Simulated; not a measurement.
# Rhombohedral A7 Bi: band gap by level of theory

No measured gap is used here.

```json
[
 {"level (code)": "LDA", "value (eV)": "0.00", "cell (Å³/atom)": "35.38"},
 {"level (code)": "PBE", "value (eV)": "0.00", "cell (Å³/atom)": "35.38"},
 {"level (code)": "rVV10", "value (eV)": "0.00", "cell (Å³/atom)": "37.33"},
 {"level (code)": "r²SCANh", "value (eV)": "0.00", "cell (Å³/atom)": "36.68"},
 {"level (code)": "Hartree–Fock", "value (eV)": "…", "cell (Å³/atom)": "63.46"}
]
```

Task: What belongs in the gaps?

Result: 
- Hartree–Fock, value (eV): 4.73

Computed values are for a static lattice. Levels without +SOC have no spin–orbit coupling; where heavier elements are present it shifts gaps, mostly down, and can invert bands. A gap of zero means that the bands touch or overlap; how far they overlap is not shown.  r²SCANh, Hartree–Fock: the cell comes from a level without a dispersion term, which matters for the spacing of layers. Under Hartree–Fock the bilayers drift far apart (hexagonal c of 22.7 Å, against 12.5 Å under r²SCANh), so its gap is that of nearly separate bilayers, not of bismuth at its usual spacing. Values are at the level's own relaxed cell; LDA at the measured cell; PBE at the measured cell. Cutoffs and k meshes differ between the levels. The program's density-functional and Hartree–Fock values are scalar-relativistic unless marked +SOC, with PAW data made under PBE.
